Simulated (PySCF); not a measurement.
# One shape, several levels: BH5S (SMILES [BH3-][SH2+])

Wanted: a comparison of 6 runs (MP2/STO-3G, BCCD(T)/STO-3G, CCSDT(Q)/STO-3G, QCISD(T)/STO-3G, CISD/STO-3G, FCI/STO-3G) of BH5S. The job is set up through a Python script.

The results are computed with PySCF 2.14.0.

4 further runs of the same task are left out: 4 set aside as unsound or not needed.

**1. The structure to begin with**

BH5S: 7 atoms, total charge 0, spin state singlet. As SMILES, `[BH3-][SH2+]`. The shape is that of a PBE0-D4/def2-TZVP optimisation.

Bond lengths: B1–S2 1.975 Å, B1–H3 1.207 Å, B1–H4 1.203 Å, B1–H5 1.207 Å, S2–H6 1.346 Å, S2–H7 1.346 Å. Angles: B1–S2–H6 103.7°, B1–S2–H7 103.7°, S2–B1–H3 100.3°, S2–B1–H4 107.0°, S2–B1–H5 100.3°, H6–S2–H7 92.5°, H3–B1–H4 116.2°, H3–B1–H5 113.7°, H4–B1–H5 116.2°.

**2. The energy at MP2/STO-3G (run 1)**

calc.py reads:

```python
# [BH3-][SH2+]
from pyscf import gto, mp

system = gto.M(
    atom='''
B   -0.525600  -0.461500  -0.504300
S    0.568600   0.977600   0.290900
H   -1.623200   0.036400  -0.431500
H   -0.344400  -1.447600   0.159700
H   -0.075400  -0.482100  -1.624500
H    0.286000   0.903800   1.604900
H    1.775400   0.405500   0.458900
''',
    verbose=3,
    basis='sto-3g',
    charge=0,
    max_memory=1860,
)

myscf = system.RHF()
myscf.conv_tol = 1e-10
myscf.kernel()
if not myscf.converged:
    myscf = myscf.newton().run(myscf.mo_coeff, myscf.mo_occ)

pt = mp.MP2(myscf, frozen=6).run()
e_final = pt.e_tot
print('E(%s) = %.9f' % ('MP2', e_final))
```

Launch:

```
$ OMP_NUM_THREADS=1 python calc.py
```

Output:

```text
converged SCF energy = -420.420653090368
E(RMP2) = -420.496026538332  E_corr = -0.0753734479641262
E(SCS-RMP2) = -420.508268609644  E_corr = -0.0876155192756281
E(MP2) = -420.496026538
```

Run time: 0.82 s. Hardware: 1 thread of Arm Neoverse V1, shared host; peak memory 0.12 GiB.

**3. A single-point energy at BCCD(T)/STO-3G (run 2)**

job.py reads:

```python
from pyscf import gto, cc
from pyscf.cc.bccd import bccd_kernel_

mol = gto.M(
    atom='''
B     -0.993240    -0.872109    -0.952989
S      1.074498     1.847396     0.549721
H     -3.067403     0.068786    -0.815417
H     -0.650822    -2.735568     0.301789
H     -0.142485    -0.911037    -3.069860
H      0.540462     1.707934     3.032821
H      3.355020     0.766284     0.867195
''',
    max_memory=1860,
    basis='sto-3g',
    charge=0,
    unit='bohr',
    verbose=3,
)

myscf = mol.RHF()
myscf.conv_tol = 1e-10
myscf.kernel()
if not myscf.converged:
    myscf = myscf.newton().run(myscf.mo_coeff, myscf.mo_occ)

mycc = cc.CCSD(myscf, frozen=6).run()
mycc = bccd_kernel_(mycc, diis=True)
e_t = mycc.ccsd_t()
energy = mycc.e_tot + e_t
print('Final energy', energy)
```

Launch:

```
$ OMP_NUM_THREADS=1 python job.py
```

Output:

```text
converged SCF energy = -420.420653090471
E(CCSD) = -420.5284708707827  E_corr = -0.1078177803113493
BCCD loop starts.

[... 20 lines left out ...]
CCSD converged
[... 21 lines left out ...]
CCSD converged
[... 20 lines left out ...]
CCSD converged
[... 3 lines left out ...]
Final energy -420.52900367595936
```

It took 1.1 s on 1 thread of Arm Neoverse V1, shared host; peak memory 0.12 GiB.

Runs 3 to 5 aren't shown in full; the table further down has their settings and results.

**4. The energy at FCI/STO-3G (run 6)**

start.xyz reads:

```xyz
7

B     -0.525600    -0.461500    -0.504300
S      0.568600     0.977600     0.290900
H     -1.623200     0.036400    -0.431500
H     -0.344400    -1.447600     0.159700
H     -0.075400    -0.482100    -1.624500
H      0.286000     0.903800     1.604900
H      1.775400     0.405500     0.458900
```

calc.py reads:

```python
from pyscf import gto, scf, mcscf
from pyscf import fci

molecule = gto.M(
    atom='start.xyz',
    basis='sto-3g',
    verbose=4,
    max_memory=1860,
    charge=0,
)

mf = scf.RHF(molecule)
mf.conv_tol = 1e-10
mf.kernel()
if not mf.converged:
    mf = mf.newton().run(mf.mo_coeff, mf.mo_occ)

cas = mcscf.CASCI(mf, mf.mo_coeff.shape[-1] - 6, (molecule.nelec[0] - 6, molecule.nelec[1] - 6))  # full CI above the frozen core
cas.fcisolver = fci.direct_spin0.FCI(molecule)  # even spin states alone
cas.kernel()
print('<S^2> = %.4f' % cas.fcisolver.spin_square(cas.ci, cas.ncas, cas.nelecas)[0])
e_final = cas.e_tot
print('Final energy', e_final)
```

Launch:

```
$ OMP_NUM_THREADS=1 python calc.py
```

Output:

```text
PySCF version 2.14.0

[... 57 lines left out ...]
converged SCF energy = -420.420653090368
[... 1 line left out ...]
******** <class 'pyscf.mcscf.casci.CASCI'> ********
CAS (7e+7e, 13o), ncore = 6, nvir = 0
natorb = False
canonicalization = True
sorting_mo_energy = False
******** <class 'pyscf.fci.direct_spin0.FCISolver'> ********
max. cycles = 100
conv_tol = 1e-10
davidson only = False
linear dependence = 1e-14
level shift = 0.001
max iter space = 12
nroots = 1
pspace_size = 400
spin = None
Density matrix diagonal elements [1.9920383  1.98197406 1.96709337 1.97809316 1.98160514 1.97511366
 1.97836276 0.03710276 0.03030654 0.0158752  0.02092168 0.02026117
 0.02125219]
CASCI converged
CASCI E = -420.529180098135  E(CI) = -35.9386383809399  S^2 = 0.0000000
<S^2> = 0.0000
Final energy -420.529180098135
```

Wall time 39 s (1 thread of Arm Neoverse V1, shared host); peak memory 0.75 GiB.

**5. The series**

| run | level | energy (Eh) | dipole moment (D) of the reference | HOMO energy (eV) | LUMO energy (eV) | wall time |
| --- | --- | --- | --- | --- | --- | --- |
| 1 | MP2/STO-3G | -420.496027 | 4.85 | -10.00 | 9.98 | 0.82 s |
| 2 | BCCD(T)/STO-3G | -420.529004 | – | – | – | 1.1 s |
| 3 | CCSDT(Q)/STO-3G | -420.529184 | 4.85 | -10.00 | 9.98 | 1.8 s |
| 4 | QCISD(T)/STO-3G | -420.529053 | 4.85 | -10.00 | 9.98 | 0.85 s |
| 5 | CISD/STO-3G | -420.522993 | 4.85 | -10.00 | 9.98 | 0.85 s |
| 6 | FCI/STO-3G | -420.529180 | 4.85 | -10.00 | 9.98 | 39 s |

**6. What came out**

| quantity | value |
| --- | --- |
| run 6: total energy | -420.52918 Eh |
| run 6: dipole moment (Hartree–Fock density) | 4.85 D |
| run 6: HOMO energy (Hartree–Fock orbitals) | -10.00 eV |
| run 6: LUMO energy (Hartree–Fock orbitals) | 9.98 eV |
| run 6: HOMO–LUMO gap (Hartree–Fock orbitals) | 19.98 eV |
| run 6: correlation energy (6 core orbitals frozen) | -108.5 mEh |

What this shows: Against full CI in this basis: MP2 +33.2 mEh; BCCD(T) +0.2 mEh; CCSDT(Q) -0.0 mEh; QCISD(T) +0.1 mEh; CISD +6.2 mEh. In runs 1, 2, 3, 4, 5, 6 the basis is minimal, so the values are rough. All runs together took 44 s, the longest 39 s.
